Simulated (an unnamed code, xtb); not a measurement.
Zero-point energy: GFN2-xTB against PBE0-D3(BJ) for 16 period-3 main-group species (kcal/mol; each level at its own relaxed geometries; xtb for GFN2-xTB; the unnamed code for the rest; where no basis is named, def2-TZVP; DFT functionals carry a dispersion term only where D3 is named).

| species | quantity | GFN2-xTB |
|---|---|---|
| [SiF(OH)2]+, singlet | harmonic zero-point energy | 18.56 |
| SiHF3, singlet | harmonic zero-point energy | 10.42 |
| C5H4S (SMILES C=C1C=C1C=S), singlet | harmonic zero-point energy | 41.55 |
| [Si(O)H]+, singlet | harmonic zero-point energy | 7.38 |
| C2H7FSi (SMILES CC[SiH2]F), singlet | harmonic zero-point energy | 52.57 |
| BH(SiH3)2, singlet | harmonic zero-point energy | 36.46 |
| C4H4S2 (SMILES Cc1c(S)c1=S), singlet | harmonic zero-point energy | 38.87 |
| C2H9ClSi2 (SMILES C[C@@H]([SiH3])[SiH2]Cl), singlet | harmonic zero-point energy | 60.58 |
| C4H6Si (SMILES C1=C[SiH2]C=C1), singlet | harmonic zero-point energy | 49.78 |
| isotetrasilane (SMILES [SiH3][SiH]([SiH3])[SiH3]), singlet | harmonic zero-point energy | 49.75 |
| C4H7Cl (SMILES CC/C=C\Cl), singlet | harmonic zero-point energy | 61.36 |
| ethanethiol (SMILES CCS), singlet | harmonic zero-point energy | 45.81 |
| Al(O)H, singlet | harmonic zero-point energy | 6.01 |
| C3H5Cl (SMILES C=C(C)Cl), singlet | harmonic zero-point energy | 43.42 |
| CHCl3, singlet | harmonic zero-point energy | 11.27 |
| SiH2(Me)2 (SMILES C[SiH2]C), singlet | harmonic zero-point energy | 55.87 |

Question: In which direction, and by how much, should these GFN2-xTB values differ from PBE0-D3(BJ)?

Answer: Over these rows GFN2-xTB lies above PBE0-D3(BJ) in 2 and below it in 14. Mean signed difference -1.17 kcal/mol (median -1.32), mean absolute 1.34 kcal/mol. Range: -2.57 (isotetrasilane (SMILES [SiH3][SiH]([SiH3])[SiH3]), singlet) to +1.02 ([Si(O)H]+, singlet); the mean absolute value is 3.5 % of the mean PBE0-D3(BJ) value.

```json
[
 {"species": "[SiF(OH)2]+, singlet", "quantity": "harmonic zero-point energy", "GFN2-xTB": "18.56", "PBE0-D3(BJ)": "20.17", "GFN2-xTB − PBE0-D3(BJ)": "-1.61"},
 {"species": "SiHF3, singlet", "quantity": "harmonic zero-point energy", "GFN2-xTB": "10.42", "PBE0-D3(BJ)": "11.30", "GFN2-xTB − PBE0-D3(BJ)": "-0.88"},
 {"species": "C5H4S (SMILES C=C1C=C1C=S), singlet", "quantity": "harmonic zero-point energy", "GFN2-xTB": "41.55", "PBE0-D3(BJ)": "43.31", "GFN2-xTB − PBE0-D3(BJ)": "-1.76"},
 {"species": "[Si(O)H]+, singlet", "quantity": "harmonic zero-point energy", "GFN2-xTB": "7.38", "PBE0-D3(BJ)": "6.37", "GFN2-xTB − PBE0-D3(BJ)": "+1.02"},
 {"species": "C2H7FSi (SMILES CC[SiH2]F), singlet", "quantity": "harmonic zero-point energy", "GFN2-xTB": "52.57", "PBE0-D3(BJ)": "53.55", "GFN2-xTB − PBE0-D3(BJ)": "-0.98"},
 {"species": "BH(SiH3)2, singlet", "quantity": "harmonic zero-point energy", "GFN2-xTB": "36.46", "PBE0-D3(BJ)": "37.79", "GFN2-xTB − PBE0-D3(BJ)": "-1.34"},
 {"species": "C4H4S2 (SMILES Cc1c(S)c1=S), singlet", "quantity": "harmonic zero-point energy", "GFN2-xTB": "38.87", "PBE0-D3(BJ)": "40.71", "GFN2-xTB − PBE0-D3(BJ)": "-1.84"},
 {"species": "C2H9ClSi2 (SMILES C[C@@H]([SiH3])[SiH2]Cl), singlet", "quantity": "harmonic zero-point energy", "GFN2-xTB": "60.58", "PBE0-D3(BJ)": "62.24", "GFN2-xTB − PBE0-D3(BJ)": "-1.67"},
 {"species": "C4H6Si (SMILES C1=C[SiH2]C=C1), singlet", "quantity": "harmonic zero-point energy", "GFN2-xTB": "49.78", "PBE0-D3(BJ)": "51.52", "GFN2-xTB − PBE0-D3(BJ)": "-1.74"},
 {"species": "isotetrasilane (SMILES [SiH3][SiH]([SiH3])[SiH3]), singlet", "quantity": "harmonic zero-point energy", "GFN2-xTB": "49.75", "PBE0-D3(BJ)": "52.32", "GFN2-xTB − PBE0-D3(BJ)": "-2.57"},
 {"species": "C4H7Cl (SMILES CC/C=C\\Cl), singlet", "quantity": "harmonic zero-point energy", "GFN2-xTB": "61.36", "PBE0-D3(BJ)": "62.79", "GFN2-xTB − PBE0-D3(BJ)": "-1.44"},
 {"species": "ethanethiol (SMILES CCS), singlet", "quantity": "harmonic zero-point energy", "GFN2-xTB": "45.81", "PBE0-D3(BJ)": "47.05", "GFN2-xTB − PBE0-D3(BJ)": "-1.24"},
 {"species": "Al(O)H, singlet", "quantity": "harmonic zero-point energy", "GFN2-xTB": "6.01", "PBE0-D3(BJ)": "5.65", "GFN2-xTB − PBE0-D3(BJ)": "+0.36"},
 {"species": "C3H5Cl (SMILES C=C(C)Cl), singlet", "quantity": "harmonic zero-point energy", "GFN2-xTB": "43.42", "PBE0-D3(BJ)": "44.57", "GFN2-xTB − PBE0-D3(BJ)": "-1.15"},
 {"species": "CHCl3, singlet", "quantity": "harmonic zero-point energy", "GFN2-xTB": "11.27", "PBE0-D3(BJ)": "12.57", "GFN2-xTB − PBE0-D3(BJ)": "-1.30"},
 {"species": "SiH2(Me)2 (SMILES C[SiH2]C), singlet", "quantity": "harmonic zero-point energy", "GFN2-xTB": "55.87", "PBE0-D3(BJ)": "56.48", "GFN2-xTB − PBE0-D3(BJ)": "-0.61"}
]
```

PBE0-D3(BJ) is itself an approximate functional, so these are differences between two approximations. How the rows were picked: each rests on the lowest structure that PBE0-D3(BJ) found for a species, here main-group singlets alone, and only if it has the bonds drawn (isomer and cluster sets apart). 27 such values of this class stand on points that pass the checks (modes over 15 cm⁻¹, clear bonding, no singlet with degenerate open orbitals and, where defined, T1 under 0.022 for singlets or 0.03 for open shells and <S²> within 0.1 of the pure value); species with a large T1 in CCSD(T) are not taken. For 16 of them GFN2-xTB reaches like points (same bonds, angles within 12°, torsions within 30°, angle sums at three-coordinate atoms within 8°) that pass too; the other 11 are left out, so the spread may be understated. All of them are shown. Differences are taken before rounding.
